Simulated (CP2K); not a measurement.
# P4 (SMILES P12P3P1P23) at PBE/def2-SVPD

What is the vertical singlet–triplet gap of P4 at PBE/def2-SVPD? 

The results are computed with CP2K 2026.2.

2 further runs of the same task are left out: 2 that didn't finish.

## (1) The molecule

The species is P4 (4 atoms), meant as a singlet with charge 0. SMILES: `P12P3P1P23`. Geometry: relaxed at PBE0-D4/def2-TZVP.

Bond lengths: P1–P2 2.184 Å, P1–P3 2.184 Å, P2–P3 2.184 Å, P1–P4 2.184 Å, P2–P4 2.184 Å, P3–P4 2.184 Å. Some angles: P1–P2–P3 60.0°, P1–P2–P4 60.0°, P3–P2–P4 60.0°, P2–P1–P3 60.0°, P2–P1–P4 60.0°, P3–P1–P4 60.0°, P1–P3–P2 60.0°, P1–P3–P4 60.0°, P2–P3–P4 60.0°, P1–P4–P2 60.0°.

## (2) A single-point energy at PBE/def2-SVPD

molecule.xyz

```xyz
4

P     -0.724800    -0.100000     1.119400
P      1.294900     0.109800     0.315700
P     -0.185000    -1.091700    -0.749800
P     -0.385100     1.081900    -0.685200
```

calc.inp

```
&GLOBAL
  PROJECT calc
  RUN_TYPE ENERGY
  PRINT_LEVEL MEDIUM
&END GLOBAL

&FORCE_EVAL
  METHOD QS
  &DFT
    BASIS_SET_FILE_NAME ./def2_svpd.basis
    POTENTIAL_FILE_NAME POTENTIAL
    CHARGE 0
    MULTIPLICITY 1
    # Quickstep
    &QS
      METHOD GAPW
      EPS_DEFAULT 1.0E-10
    &END QS
    # real-space grids
    &MGRID
      CUTOFF 280
      REL_CUTOFF 50
      NGRIDS 4
    &END MGRID
    # isolated system
    &POISSON
      PERIODIC NONE
      POISSON_SOLVER MULTIPOLE
    &END POISSON
    &SCF
      SCF_GUESS ATOMIC
      EPS_SCF 1.0E-07
      MAX_SCF 100
      ADDED_MOS 5
      &DIAGONALIZATION
        ALGORITHM STANDARD
      &END DIAGONALIZATION
      &MIXING
        METHOD PULAY_MIXING
        ALPHA 0.4
        NBUFFER 8
      &END MIXING
    &END SCF
    &XC
      &XC_FUNCTIONAL
        &GGA_X_PBE
        &END GGA_X_PBE
        &GGA_C_PBE
        &END GGA_C_PBE
      &END XC_FUNCTIONAL
    &END XC
    # extra output
    &PRINT
      &MOMENTS
        PERIODIC F
        REFERENCE COM
        MAX_MOMENT 1
      &END MOMENTS
      &MO ON
        ENERGIES T
        OCCUPATION_NUMBERS T
        NDIGITS 6
        &EACH
          QS_SCF 0
        &END EACH
        ADD_LAST NUMERIC
      &END MO
      &LOWDIN ON
      &END LOWDIN
      &HIRSHFELD OFF
      &END HIRSHFELD
    &END PRINT
  &END DFT
  &SUBSYS
    &CELL
      ABC [angstrom] 10.6 10.8 10.5
      PERIODIC NONE
    &END CELL
    &TOPOLOGY
      COORD_FILE_NAME molecule.xyz
      COORD_FILE_FORMAT XYZ
      &CENTER_COORDINATES
      &END CENTER_COORDINATES
    &END TOPOLOGY
    &KIND P
      BASIS_SET def2-SVPD
      POTENTIAL ALL
      LEBEDEV_GRID 194
      RADIAL_GRID 100
    &END KIND
  &END SUBSYS
&END FORCE_EVAL
```

Command:

```sh
$ OMP_NUM_THREADS=1 cp2k.psmp calc.inp > calc.out
```

Log:

```text
CP2K| version string:                                       CP2K version 2026.2
[...]
 GLOBAL| Method name                                                        CP2K
[...]
 GLOBAL| Run type                                                         ENERGY
[...]
 DFT| Spin restricted Kohn-Sham (RKS) calculation                            RKS
 DFT| Multiplicity                                                             1
[...]
 DFT| Charge                                                                   0
[...]
 FUNCTIONAL| GGA_X_PBE:
[...]
 FUNCTIONAL| GGA_C_PBE:
[...]
 QS| Method:                                                                GAPW
[...]
 QS| Density cutoff [a.u.]:                                                140.0
[...]
 QS| Relative density cutoff [a.u.]:                                        25.0
[...]
                             - Atoms:                                          4
[...]
                             - Spherical basis functions:                     96
[...]
 Number of electrons:                                                         60
[...]
     1 NoMix/Diag. 0.40E+00    0.9     0.25785829     -1365.1939958384 -1.37E+03
[...]
    19 Pulay/Diag. 0.40E+00    1.0     0.00000006     -1364.4335917895 -3.97E-08
  *** SCF run converged in    19 steps ***
[...]
  Overlap energy of the core charge distribution:               0.00000000376610
  Self energy of the core charge distribution:               -590.43095952672184
  Core Hamiltonian energy:                                   -774.29385322055850
  Hartree energy:                                              85.85925938366550
  Exchange-correlation energy:                                -10.68079773741093
[...]
                     Mulliken Population Analysis
 #  Atom  Element  Kind  Atomic population                           Net charge
       1     P        1         14.999975                              0.000025
       2     P        1         15.000030                             -0.000030
       3     P        1         15.000005                             -0.000005
       4     P        1         14.999990                              0.000010
 # Total charge                             60.000000                 -0.000000
[...]
  Dipole moment [Debye]
    X= -0.9082347E-03 Y= -0.3903495E-05 Z= -0.6140820E-04  Total=      0.0009103
 ENERGY| Total FORCE_EVAL ( QS ) energy [hartree]          -1364.433591789526872
[...]
```

It took 20 s on 1 thread of Arm Neoverse V2, shared host; peak memory 1 GiB.

## (3) The triplet

job.inp

```
&GLOBAL
   PROJECT job
   RUN_TYPE ENERGY
   PRINT_LEVEL MEDIUM
&END

&FORCE_EVAL
   METHOD Quickstep
   &DFT
      BASIS_SET_FILE_NAME ./def2_svpd.basis
      POTENTIAL_FILE_NAME POTENTIAL
      MULTIPLICITY 3
      SPIN_POLARIZED T
      &QS
         METHOD GAPW
         EPS_DEFAULT 1.0E-10
      &END
      &MGRID
         CUTOFF 280
         REL_CUTOFF 50
         NGRIDS 4
      &END
      &POISSON
         PERIODIC NONE
         POISSON_SOLVER MULTIPOLE
      &END
      &SCF
         SCF_GUESS ATOMIC
         EPS_SCF 1.0E-06
         MAX_SCF 40
         &OT
            MINIMIZER DIIS
            PRECONDITIONER FULL_ALL
         &END
         &OUTER_SCF
            EPS_SCF 1.0E-06
            MAX_SCF 10
         &END
      &END
      &XC
         &XC_FUNCTIONAL
            &GGA_X_PBE
            &END
            &GGA_C_PBE
            &END
         &END
      &END
      &PRINT
         &MOMENTS
            PERIODIC F
            REFERENCE COM
            MAX_MOMENT 1
         &END
         &MO_CUBES
            NLUMO 5
            NHOMO -1
            WRITE_CUBE F
         &END
         &LOWDIN ON
         &END
         &HIRSHFELD OFF
         &END
      &END
   &END
   &SUBSYS
      &CELL
         ABC 10.6 10.8 10.5
         PERIODIC NONE
      &END
      &COORD
         P     -0.724800    -0.100000     1.119400
         P      1.294900     0.109800     0.315700
         P     -0.185000    -1.091700    -0.749800
         P     -0.385100     1.081900    -0.685200
      &END
      &TOPOLOGY
         &CENTER_COORDINATES
         &END
      &END
      &KIND P
         BASIS_SET def2-SVPD
         POTENTIAL ALL
         LEBEDEV_GRID 194
         RADIAL_GRID 100
      &END
   &END
&END
```

Command:

```sh
$ OMP_NUM_THREADS=1 cp2k.psmp -i job.inp > job.out 2>&1
```

Log:

```text
CP2K| version string:                                       CP2K version 2026.2
[...]
 GLOBAL| Method name                                                        CP2K
[...]
 GLOBAL| Run type                                                         ENERGY
[...]
 DFT| Spin unrestricted (spin-polarized) Kohn-Sham calculation               UKS
 DFT| Multiplicity                                                             3
[...]
 DFT| Charge                                                                   0
[...]
 FUNCTIONAL| GGA_X_PBE:
[...]
 FUNCTIONAL| GGA_C_PBE:
[...]
 QS| Method:                                                                GAPW
[...]
 QS| Density cutoff [a.u.]:                                                140.0
[...]
 QS| Relative density cutoff [a.u.]:                                        25.0
[...]
                             - Atoms:                                          4
[...]
                             - Spherical basis functions:                     96
[...]
 Number of electrons:                                                         31
[...]
     1 OT DIIS     0.15E+00    1.7     0.17068208     -1317.9550573005 -1.32E+03
[...]
    16 OT DIIS     0.15E+00    1.7     0.00000089     -1364.2599031206 -3.77E-06
  *** SCF run converged in    16 steps ***
[...]
  Overlap energy of the core charge distribution:               0.00000000376610
  Self energy of the core charge distribution:               -590.43095952672184
  Core Hamiltonian energy:                                   -774.07423277509884
  Hartree energy:                                              85.81326138381361
  Exchange-correlation energy:                                -10.69803649977077
[...]
                     Mulliken Population Analysis
 #  Atom  Element  Kind  Atomic population (alpha,beta) Net charge  Spin moment
       1     P        1         7.746018     7.253238     0.000745     0.492780
       2     P        1         7.753962     7.246748    -0.000710     0.507214
       3     P        1         7.749342     7.250605     0.000053     0.498737
       4     P        1         7.750678     7.249409    -0.000087     0.501269
 # Total charge and spin       31.000000    29.000000     0.000000     2.000000
[...]
  Dipole moment [Debye]
    X= -0.1295062E-01 Y= -0.2651089E-02 Z=  0.3426460E-02  Total=      0.0136560
[...]
 WARNING : did not converge in ot_eigensolver
 number of iterations          299  exceeded maximum
 current gradient / target gradient   1.3401999495783441E-005  /    1.0000000000000001E-005
[...]
 HOMO - LUMO gap [eV] :    0.309299
 ENERGY| Total FORCE_EVAL ( QS ) energy [hartree]          -1364.259903120612989
[...]
```

Wall time 2.9 min (1 thread of Arm Neoverse V2, shared host); peak memory 0.82 GiB.

## (4) Summary of results

At PBE/def2-SVPD:

| quantity | value |
| --- | --- |
| singlet: total energy | -1364.43359 Eh |
| singlet: dipole moment | 0.00 D |
| singlet: HOMO energy | -6.58 eV |
| singlet: LUMO energy | -1.42 eV |
| singlet: HOMO–LUMO gap | 5.17 eV |
| triplet: total energy | -1364.25990 Eh |
| triplet: dipole moment | 0.01 D |
| triplet: HOMO energy (highest over α and β) | -2.05 eV |
| triplet: ⟨S²⟩ | 2.010 |
| vertical energy of the triplet above the singlet | 4.726 eV |

At this shape the triplet lies 4.73 eV (109 kcal/mol) above the singlet.
